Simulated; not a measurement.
**C3H6O2 (methyl acetate): PBEsolx+nonec(a = 0.5)/def2-SVP (exact exchange 0.5)**

Aim: the vertical electron affinity of C3H6O2 (methyl acetate) at PBEsolx+nonec(a = 0.5)/def2-SVP (exact exchange 0.5), from 2 runs. 

The results are computed with an electronic-structure code.

3 further runs of the same task are left out: 2 for a known fault of the program, 1 set aside as unsound or not needed.

### 1 The structure to begin with

C3H6O2: 11 atoms, total charge 0, spin state singlet. As SMILES, `COC(C)=O`. Geometry: relaxed at PBE0-D4/def2-TZVP. This is one conformer, not always the lowest.

Bond lengths: C1–O2 1.423 Å, O2–C3 1.341 Å, C3–C4 1.498 Å, C3–O5 1.201 Å, C1–H6 1.091 Å, C1–H7 1.091 Å, C1–H8 1.088 Å, C4–H9 1.092 Å, C4–H10 1.087 Å, C4–H11 1.092 Å. Some angles: C1–O2–C3 115.2°, O2–C3–C4 111.1°, O2–C3–O5 123.3°, C4–C3–O5 125.6°, O2–C1–H6 110.7°, O2–C1–H7 110.7°, O2–C1–H8 105.9°, C3–C4–H9 109.9°, C3–C4–H10 109.5°, C3–C4–H11 109.9°.

### 2 Energy and gradient at PBEsolx+nonec(a = 0.5)/def2-SVP (exact exchange 0.5)

Contents of in.yaml:

```yaml
crystal:
  periodic: [false, false, false]
  atoms:
    - symbol: C
      position_ang: [-1.440600, 0.996700, 0.557900]
    - symbol: O
      position_ang: [-0.644700, -0.165700, 0.353700]
    - symbol: C
      position_ang: [0.525400, 0.044800, -0.267200]
    - symbol: C
      position_ang: [1.284800, -1.235300, -0.432100]
    - symbol: O
      position_ang: [0.892500, 1.128500, -0.632400]
    - symbol: H
      position_ang: [-0.908700, 1.724200, 1.172600]
    - symbol: H
      position_ang: [-1.693000, 1.462600, -0.395700]
    - symbol: H
      position_ang: [-2.340700, 0.656000, 1.064800]
    - symbol: H
      position_ang: [1.477000, -1.681300, 0.545500]
    - symbol: H
      position_ang: [2.223600, -1.037600, -0.942800]
    - symbol: H
      position_ang: [0.689800, -1.949800, -1.003900]
basis:
  gaussian:
    orbitals: def2-SVP
    final_grid:
      core_spheres: 3
      valence_spheres: 3
      degree: 7
hamiltonian:
  xc:
    text: |
      parameter a = 0.5
      exchange = (1 - a)*pbesol_x + a*exact_x
      correlation = 0
scf:
  lower_state_search: standard
output:
  forces: true
  orbitals: {seedname: orbitals}
```

On the command line:

```sh
dft run in.yaml --threads 1 --pin off --max-ram 2610MiB --events-out events.jsonl --progress --plain --runs-dir runs
```

The log of the run:

```text
Warning: RAYON_NUM_THREADS=1 ignored (pool sized by the plan → 1); use --threads N
Functional definition: unnamed
  parameter a = 0.5
  exchange = (1 - a)*pbesol_x + a*exact_x
  correlation = 0
1006 factors; integrals over basis functions are off by at most 1.2e-3 eV
mean field evaluation 1: about -7232.5972 eV, gradient 4.6e1 eV
mean field evaluation 2: about -7232.5581 eV, gradient 5.0e1 eV
mean field evaluation 4: about -7236.8125 eV, gradient 2.2e0 eV
mean field evaluation 8: about -7237.4329 eV, gradient 6.8e-1 eV
mean field evaluation 16: about -7237.4337 eV, gradient 1.2e-4 eV
mean field -7237.43370955 eV, -265.9707831173 hartree, gradient 2.2e-5 eV, S^2 0.000000; 0 other end points of the search recorded, 0 dependent functions left out
the calculation of the forces begins
reference -7237.43372183 eV, -265.9707835686 hartree; 20, 20 occupied and 80, 80 virtual orbitals, 1006 factors
Total energy: -7237.43372183 eV, -265.9707835686 hartree
Atom 0 at    -1.440600     0.996700     0.557900 Å, force    -0.098234    -0.691379     0.164184 eV/Å
Atom 1 at    -0.644700    -0.165700     0.353700 Å, force     0.062795     0.228415    -0.068724 eV/Å
Atom 2 at     0.525400     0.044800    -0.267200 Å, force     0.117381     0.795421    -0.192001 eV/Å
Atom 3 at     1.284800    -1.235300    -0.432100 Å, force     0.371786    -0.093773    -0.177920 eV/Å
Atom 4 at     0.892500     1.128500    -0.632400 Å, force    -0.242553    -0.479426     0.199221 eV/Å
Atom 5 at    -0.908700     1.724200     1.172600 Å, force     0.212895     0.511340     0.265915 eV/Å
Atom 6 at    -1.693000     1.462600    -0.395700 Å, force    -0.146348     0.390890    -0.448624 eV/Å
Atom 7 at    -2.340700     0.656000     1.064800 Å, force    -0.379189    -0.050877     0.198406 eV/Å
Atom 8 at     1.477000    -1.681300     0.545500 Å, force     0.062404    -0.281979     0.436570 eV/Å
Atom 9 at     2.223600    -1.037600    -0.942800 Å, force     0.297312     0.059054    -0.162192 eV/Å
Atom 10 at     0.689800    -1.949800    -1.003900 Å, force    -0.258246    -0.387686    -0.214834 eV/Å
Dipole moment:    -0.214132    -0.268382     0.152695 e Å
```

Run time: 2.1 s. Hardware: 1 thread of Arm Neoverse V1, shared host; peak memory 0.16 GiB.

### 3 The doublet anion at the same level

in.yaml, as its differences from that of step 2:

```diff
@@ -32,2 +32,6 @@
       degree: 7
+total_charge: -1
+output:
+  forces: true
+  orbitals: {seedname: orbitals}
 hamiltonian:
@@ -40,4 +44,4 @@
   lower_state_search: standard
-output:
-  forces: true
-  orbitals: {seedname: orbitals}
+magnetization:
+  spin_polarized: true
+  initial_magnetization: 1
```

On the command line:

```sh
dft run in.yaml --threads 1 --pin off --max-ram 2610MiB --events-out events.jsonl --progress --plain --runs-dir runs
```

The log of the run:

```text
Warning: RAYON_NUM_THREADS=1 ignored (pool sized by the plan → 1); use --threads N
Functional definition: unnamed
  parameter a = 0.5
  exchange = (1 - a)*pbesol_x + a*exact_x
  correlation = 0
1006 factors; integrals over basis functions are off by at most 1.2e-3 eV
mean field evaluation 1: about -7229.4382 eV, gradient 2.8e1 eV
mean field evaluation 2: about -7229.1617 eV, gradient 3.2e1 eV
mean field evaluation 4: about -7232.9097 eV, gradient 1.9e0 eV
mean field evaluation 8: about -7232.9725 eV, gradient 3.3e-1 eV
mean field evaluation 16: about -7232.9739 eV, gradient 6.3e-2 eV
mean field evaluation 32: about -7233.4110 eV, gradient 8.5e-1 eV
mean field -7233.60129213 eV, -265.8299443749 hartree, gradient 1.4e-5 eV, S^2 0.757635; 4 other end points of the search recorded, 0 dependent functions left out
the calculation of the forces begins
reference -7233.60131842 eV, -265.8299453407 hartree; 21, 20 occupied and 79, 80 virtual orbitals, 1006 factors
Total energy: -7233.60131842 eV, -265.8299453407 hartree
Atom 0 at    -1.440600     0.996700     0.557900 Å, force     1.128387    -2.166425    -0.202612 eV/Å
Atom 1 at    -0.644700    -0.165700     0.353700 Å, force    -4.313416     0.091970     2.152220 eV/Å
Atom 2 at     0.525400     0.044800    -0.267200 Å, force     2.296351    -4.708048    -0.400072 eV/Å
Atom 3 at     1.284800    -1.235300    -0.432100 Å, force    -0.811679     1.487903     0.144534 eV/Å
Atom 4 at     0.892500     1.128500    -0.632400 Å, force     1.779269     6.488839    -1.967367 eV/Å
Atom 5 at    -0.908700     1.724200     1.172600 Å, force     0.221563     0.819462     0.353108 eV/Å
Atom 6 at    -1.693000     1.462600    -0.395700 Å, force    -0.249814     0.661848    -0.586312 eV/Å
Atom 7 at    -2.340700     0.656000     1.064800 Å, force    -0.637448    -0.057852     0.328752 eV/Å
Atom 8 at     1.477000    -1.681300     0.545500 Å, force     0.505230    -1.222245     1.052797 eV/Å
Atom 9 at     2.223600    -1.037600    -0.942800 Å, force     0.432737     0.094004    -0.235832 eV/Å
Atom 10 at     0.689800    -1.949800    -1.003900 Å, force    -0.351180    -1.489455    -0.639216 eV/Å
Dipole moment:    -0.574898    -0.034030     0.292089 e Å
```

Run time: 8.4 s. Hardware: 1 thread of Arm Neoverse V1, shared host; peak memory 0.29 GiB.

### 4 Summary of results

At PBEsolx+nonec(a = 0.5)/def2-SVP (exact exchange 0.5):

| quantity | value |
| --- | --- |
| singlet C3H6O2: total energy | -265.97078 Eh |
| singlet C3H6O2: dipole moment | 1.80 D |
| singlet C3H6O2: HOMO energy | -8.53 eV |
| singlet C3H6O2: LUMO energy | 2.77 eV |
| singlet C3H6O2: HOMO–LUMO gap | 11.30 eV |
| singlet C3H6O2: largest force on an atom | 0.827 eV/Å |
| doublet anion: total energy | -265.82995 Eh |
| doublet anion: HOMO energy (highest over α and β) | 4.91 eV |
| doublet anion: LUMO energy (lowest over α and β) | 8.02 eV |
| doublet anion: ⟨S²⟩ | 0.758 |
| doublet anion: largest force on an atom | 7.010 eV/Å |
| vertical electron affinity (to the doublet anion) | -3.832 eV |

What this shows: The anion lies 3.83 eV (370 kJ/mol) above the neutral: the electron isn't bound at this level, and such a value depends on the basis. Without diffuse functions anions come out too high. The largest force (singlet C3H6O2) is 0.83 eV/Å: the shape isn't a stationary point for this species at this level. Mulliken charges (singlet C3H6O2) run from -0.40 on O2 to +0.24 on C3; they depend strongly on the basis. The HOMO (doublet anion) lies at positive energy, 4.91 eV; only total energies tell whether the electron is bound.
